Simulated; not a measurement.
**What each rung costs, and what it gives**

Saddle point of C3H9N, singlet (C₃H₆ (C=CC) + NH₃ → C₃H₆ (C=CC) + NH₃; bonds formed: H1–N7, C5–H6; bonds broken: H1–C2, H6–N7), PBE0-D4/def2-TZVP structure:

| atom | x (Å) | y (Å) | z (Å) |
| --- | --- | --- | --- |
| H1 | 1.1071 | -0.1803 | -0.3769 |
| C2 | 0.4090 | -1.0710 | 0.9585 |
| C3 | -0.8345 | -0.7152 | 0.4474 |
| H4 | -1.3806 | -1.5102 | -0.0650 |
| C5 | -1.3513 | 0.5667 | 0.2940 |
| H6 | -0.0211 | 0.8694 | -0.8028 |
| N7 | 1.0455 | 0.6808 | -1.0930 |
| H8 | 0.8972 | -0.4123 | 1.6773 |
| H9 | 0.6745 | -2.1189 | 1.0344 |
| H10 | -1.0093 | 1.3614 | 0.9575 |
| H11 | -2.3497 | 0.6948 | -0.1073 |
| H12 | 1.6699 | 1.4418 | -0.8680 |
| H13 | 1.1432 | 0.3929 | -2.0560 |

Barriers are electronic and count from the start structure reached by relaxing down the imaginary mode.

Basis: as named in each row; cores frozen in the correlated methods. B3LYP uses VWN-RPA correlation. Extrapolation: Hartree–Fock as exp(−7.88 √X), correlation as X^−2.97.

Times are rough, for one single point on 4 threads of a shared host (Arm Neoverse V1).

The estimate by CCSD(T) at an estimated basis limit (MP2 extrapolated from triple and quadruple zeta, plus CCSD(T) − MP2 in triple zeta) is 55.27 kcal/mol.

```
      method       basis  time (s)  barrier (kcal/mol)  method less estimate
          HF      STO-3G   under 1               89.78                 34.51
      PBE-D4      STO-3G   under 1               37.38                -17.90
       SPW92    def2-SVP   under 1               26.58                -28.70
    B3LYP-D4       6-31G   under 1               42.49                -12.78
      PBE-D4    def2-SVP   under 1               37.49                -17.79
     PBE0-D4    def2-SVP   under 1               43.28                -12.00
       SPW92  def2-TZVPP         1               31.47                -23.80
      PBE-D4  def2-TZVPP         2               41.78                -13.49
     BLYP-D4  def2-TZVPP         2               46.22                 -9.05
    BHLYP-D4  def2-TZVPP         2               56.34                  1.06
    B3LYP-D4  def2-TZVPP         2               49.94                 -5.33
CAM-B3LYP-D4  def2-TZVPP         2               51.97                 -3.31
     PBE0-D4  def2-TZVPP         2               46.75                 -8.52
   r2SCAN-D4  def2-TZVPP         3               45.46                 -9.81
     wB97M-V    def2-SVP         4               48.22                 -7.05
  r2SCAN0-D4  def2-TZVPP         4               48.93                 -6.34
     CCSD(T)    def2-SVP         4               56.23                  0.95
      B2PLYP  def2-TZVPP         5               52.45                 -2.83
    PBE-QIDH  def2-TZVPP         5               50.96                 -4.32
  RPA on PBE  def2-TZVPP         6               55.18                 -0.10
     wB97X-V  def2-TZVPP         6               53.75                 -1.52
     wB97M-V  def2-TZVPP         7               52.42                 -2.85
      B97M-V  def2-TZVPP         8               51.79                 -3.48
         MP2  def2-QZVPP        25               51.58                 -3.69
     CCSD(T)  def2-TZVPP       130               55.14                 -0.14
```

All methods are single points on the PBE0-D4 structures.

T1 diagnostic: at most 0.013.
